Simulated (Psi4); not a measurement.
# BH2O (SMILES [BH]O) at UHF/cc-pVTZ

What is the vertical doublet–quartet gap of BH2O at UHF/cc-pVTZ? 

Program for the calculation: Psi4 1.11.

2 further runs of the same task are left out: 2 set aside as unsound or not needed.

## (1) The system as given

BH2O has 4 atoms, charge 0, and is taken as a doublet. As SMILES, `[BH]O`. Geometry: relaxed at PBE0-D4/def2-TZVP.

Bond lengths: B1–O2 1.333 Å, B1–H3 1.201 Å, O2–H4 0.961 Å. Angles: B1–O2–H4 114.6°, O2–B1–H3 121.0°.

## (2) A single-point energy at UHF/cc-pVTZ

calc.py reads:

```python
import psi4

psi4.set_memory('1600 MB')
psi4.set_num_threads(1)
psi4.set_output_file('bh2o.out', False)

m = psi4.geometry("""
0 2
B     -0.006100    -0.485500     0.388300
O      0.119700     0.544500    -0.448600
H     -1.064200    -1.032400     0.540300
H      1.006100     0.913200    -0.500300
units angstrom
symmetry c1
no_reorient
no_com
""")

psi4.set_options({
    'basis': 'cc-pVTZ',
    'reference': 'uhf',
    'puream': True,
    'e_convergence': 1e-09,
    'd_convergence': 1e-08,
    'scf_type': 'pk',
    'maxiter': 200,
})

e_tot, wfn = psi4.energy('hf', return_wfn=True)
psi4.oeprop(wfn, 'MAYER_INDICES', 'QUADRUPOLE', 'MULLIKEN_CHARGES', title='HF')
print(f'total energy {e_tot:.8f} hartree = {e_tot * 27.211386:.5f} eV')
```

Launch:

```console
python calc.py
```

bh2o.out:

```text
[...]
  Running in c1 symmetry.
[...]
  Nuclear repulsion =   25.941696431051930
[...]
  Multiplicity = 2
[...]
  Nalpha       = 8
  Nbeta        = 7
[...]
    Number of basis functions: 88
[...]
   @UHF iter   1:  -100.66300009034751   -7.89269e-01   4.59336e-03 DIIS/ADIIS
[...]
   @UHF iter  14:  -100.72948304950384   -2.06057e-12   4.19740e-09 DIIS
[...]
   @S^2 Observed:                7.537511944E-01
[...]
    Orbital Energies [Eh]
    ---------------------
    Alpha Occupied:
       1A    -20.595521     2A     -7.645717     3A     -1.393955
       4A     -0.787154     5A     -0.641116     6A     -0.583642
       7A     -0.555868     8A     -0.334349
    Alpha Virtual:
       9A      0.103491    10A      0.143951    11A      0.222644
      12A      0.257505    13A      0.262787    14A      0.319917
      15A      0.336483    16A      0.503040    17A      0.511484
      18A      0.541427    19A      0.578348    20A      0.632084
      21A      0.675046    22A      0.738768    23A      0.790386
      24A      0.831433    25A      0.922599    26A      0.932386
[...]
  @UHF Final Energy:  -100.72948304950384
   => Energetics <=
    Nuclear Repulsion Energy =             25.9416964310519305
    One-Electron Energy =                -188.7133971263456829
    Two-Electron Energy =                  62.0422176457899113
    Total Energy =                       -100.7294830495038411
  UHF NO Occupations:
  HONO-2 :    6  A 1.9994574
  HONO-1 :    7  A 1.9988747
[...]
 Multipole Moments:
 ------------------------------------------------------------------------------------
     Multipole            Electronic (a.u.)      Nuclear  (a.u.)        Total (a.u.)
 ------------------------------------------------------------------------------------
 L = 1.  Multiply by 2.5417464519 to convert [e a0] to [Debye]
 Dipole X            :         -1.1660092            1.6421720            0.4761628
 Dipole Y            :         -3.1746856            3.4190815            0.2443959
 Dipole Z            :          2.9702567           -3.0373568           -0.0671001
 Magnitude           :                                                    0.5394096
 L = 2.  Multiply by 1.3450342976 to convert [e a0^2] to [Debye ang]
 Quadrupole XX       :        -16.5999065            8.0690696           -8.5308369
 Quadrupole XY       :         -7.6039311            9.1193267            1.5153955
[...]
  Mulliken Charges: (a.u.)
   Center  Symbol    Alpha    Beta     Spin     Total
       1     B     2.96792  2.02381  0.94411  0.00828
       2     O     4.13629  4.14124 -0.00495 -0.27754
       3     H     0.52760  0.45725  0.07036  0.01515
       4     H     0.36819  0.37770 -0.00951  0.25411
   Total alpha =  8.00000, Total beta =  7.00000, Total charge =  0.00000
  Mayer Bond Indices:
  Total Bond Index:
  Irrep: 1 Size: 4 x 4
[...]
```

On the terminal:

```text
total energy -100.72948305 hartree = -2740.98884 eV
```

Run time: 2.8 s. Hardware: 1 thread of Intel Xeon Platinum 8375C at 2.90GHz (Ice Lake), shared host; peak memory 0.33 GiB.

## (3) The quartet

input.dat reads:

```
memory 1.6 GB

molecule {
  0 4
  B
  O 1 1.333089
  H 1 1.200741 2 120.96684
  H 2 0.961414 1 114.64972 3 -179.98679
  symmetry c1
  no_reorient
  no_com
}

set basis cc-pVTZ
set reference uhf
set puream true
set e_convergence 1e-09
set d_convergence 1e-08
set scf_type pk
set maxiter 200

energy_value, wavefunction = energy("scf", return_wfn=True)
oeprop(wavefunction, "LOWDIN_CHARGES", "DIPOLE", "WIBERG_LOWDIN_INDICES", title="SCF")
```

Launch:

```console
psi4 input.dat output.dat -n 1
```

output.dat:

```text
[...]
  Running in c1 symmetry.
[...]
  Nuclear repulsion =   25.941703372669032
[...]
  Multiplicity = 4
[...]
  Nalpha       = 9
  Nbeta        = 6
[...]
    Number of basis functions: 88
[...]
   @UHF iter   1:  -100.37039757331694   -4.96666e-01   4.99079e-03 DIIS/ADIIS
[...]
   @UHF iter  13:  -100.47038190333915   -1.05445e-11   9.10047e-09 DIIS
[...]
   @S^2 Observed:                3.754606082E+00
[...]
    Orbital Energies [Eh]
    ---------------------
    Alpha Occupied:
       1A    -20.563036     2A     -7.656646     3A     -1.376405
       4A     -0.876350     5A     -0.714854     6A     -0.615405
       7A     -0.583383     8A     -0.369235     9A     -0.259314
    Alpha Virtual:
      10A      0.152174    11A      0.184924    12A      0.217458
      13A      0.240704    14A      0.277688    15A      0.314984
      16A      0.471515    17A      0.475007    18A      0.500478
      19A      0.532493    20A      0.621981    21A      0.639233
      22A      0.729131    23A      0.766905    24A      0.836553
      25A      0.907756    26A      0.913204    27A      1.036997
[...]
  @UHF Final Energy:  -100.47038190333915
   => Energetics <=
    Nuclear Repulsion Energy =             25.9417033726690320
    One-Electron Energy =                -188.4869910694364705
    Two-Electron Energy =                  62.0749057934282931
    Total Energy =                       -100.4703819033391596
  UHF NO Occupations:
  HONO-2 :    7  A 1.0000000
  HONO-1 :    8  A 1.0000000
[...]
 Multipole Moments:
 ------------------------------------------------------------------------------------
     Multipole            Electronic (a.u.)      Nuclear  (a.u.)        Total (a.u.)
 ------------------------------------------------------------------------------------
 L = 1.  Multiply by 2.5417464519 to convert [e a0] to [Debye]
 Dipole X            :         -0.0000439            0.0001824            0.0001385
 Dipole Y            :          0.0869918            0.1410370            0.2280287
 Dipole Z            :         -0.5219345            0.3364876           -0.1854469
 Magnitude           :                                                    0.2939178
[...]
```

Wall time 2.8 s (1 thread of Intel Xeon Platinum 8375C at 2.90GHz (Ice Lake), shared host); peak memory 0.32 GiB.

## (4) What came out

At UHF/cc-pVTZ:

| quantity | value |
| --- | --- |
| doublet: total energy | -100.72948 Eh |
| doublet: dipole moment | 1.37 D |
| doublet: HOMO energy (highest over α and β) | -9.10 eV |
| doublet: LUMO energy (lowest over α and β) | 2.77 eV |
| doublet: ⟨S²⟩ | 0.754 |
| quartet: total energy | -100.47038 Eh |
| quartet: dipole moment | 0.75 D |
| quartet: HOMO energy (highest over α and β) | -7.06 eV |
| quartet: LUMO energy (lowest over α and β) | -2.84 eV |
| quartet: ⟨S²⟩ | 3.755 |
| vertical energy of the quartet above the doublet | 7.051 eV |

At this shape the quartet lies 7.05 eV (680 kJ/mol) above the doublet.
